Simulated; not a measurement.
Input:

Input:
```yaml
crystal:
  periodic: [false, false, false]
  atoms:
    - {symbol: C, position_ang: [0.20259228, 0.09912095, 1.44002477]}
    - {symbol: C, position_ang: [-0.00343710, 0.12720683, 0.06465403]}
    - {symbol: H, position_ang: [0.33610835, 1.01027003, 2.01483663]}
    - {symbol: H, position_ang: [0.26267791, -0.84089184, 1.97627442]}
    - {symbol: C, position_ang: [-0.11172426, 1.22219079, -0.78632518]}
    - {symbol: H, position_ang: [-0.00790611, 2.23945213, -0.42186803]}
    - {symbol: H, position_ang: [-0.27739402, 1.08881405, -1.84913382]}
    - {symbol: C, position_ang: [-0.08717194, -1.23676983, -0.61157471]}
    - {symbol: H, position_ang: [-0.49909775, -1.98965260, 0.06786304]}
    - {symbol: H, position_ang: [-0.72089881, -1.19714553, -1.50318625]}
    - {symbol: H, position_ang: [0.90495651, -1.58133872, -0.92545946]}
basis:
  gaussian:
    orbitals: aug-cc-pVDZ
total_charge: -1
magnetization: {spin_polarized: false}
correlation: {method: ccsd_t, electrons: outside_noble_gas}
output: {forces: true}
```

Question: Which total energy does the run end on?

Answer: -156.15199 Eh (CCSD(T)/aug-cc-pVDZ). The basis has 155 functions. The run takes roughly 7 core-minutes.

It need not be the lowest isomer of its formula. Whether it binds its extra electron was not tested at this geometry.
